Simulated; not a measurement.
We consider ZnGeN2 (Pna2₁, No. 33), described by LDA (PAW).

Settings: plane-wave cutoff 520 eV, 6×6×8 k mesh (along the axes of the cell as run), Fermi–Dirac smearing 0.01 eV, scalar-relativistic PAW data made under PBE.

Cell (relaxed at this level):

```xyz
16
Lattice="5.3948 0.0000 0.0000 0.0000 6.3403 0.0000 0.0000 0.0000 5.1392" Properties=species:S:1:pos:R:3 pbc="T T T"
Ge     3.1170     2.3751    -0.0002
Ge     2.2777     3.9653     2.5694
Ge     4.9751     5.5452     2.5694
Ge     0.4197     0.7951    -0.0002
Zn     3.1500     5.5496    -0.0005
Zn     2.2447     0.7908     2.5691
Zn     4.9421     2.3794     2.5691
Zn     0.4526     3.9609    -0.0005
N      3.2158     5.4623     2.0038
N      2.1790     0.8781     4.5734
N      4.8764     2.2921     4.5734
N      0.5184     4.0482     2.0038
N      3.0640     2.4613     1.8513
N      2.3308     3.8790     4.4209
N      5.0282     5.6315     4.4209
N      0.3666     0.7089     1.8513
```

Problem. Estimate the band gap that the calculation returns.

Solution. 
band gap: 2.06 eV (direct)

Spin–orbit coupling is not included.
